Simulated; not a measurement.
Input:

Input:
```yaml
crystal:
  periodic: [false, false, false]
  atoms:
    - {symbol: C, position_ang: [-0.16649132, 0.77560483, 0.01113563]}
    - {symbol: O, position_ang: [-0.09158675, -0.73334912, -0.01012874]}
    - {symbol: H, position_ang: [0.83810554, -1.00422090, -0.01541851]}
    - {symbol: H, position_ang: [0.44817495, 1.09642783, 0.89008978]}
    - {symbol: H, position_ang: [0.44536144, 1.12095706, -0.86045513]}
basis:
  gaussian:
    orbitals: aug-cc-pVDZ
total_charge: -1
magnetization: {spin_polarized: false}
correlation: {method: ccsd_t, electrons: outside_noble_gas}
output: {forces: true}
```

Question: What final total energy does it print?

Answer: -114.78132 Eh (CCSD(T)/aug-cc-pVDZ). The basis has 73 functions.
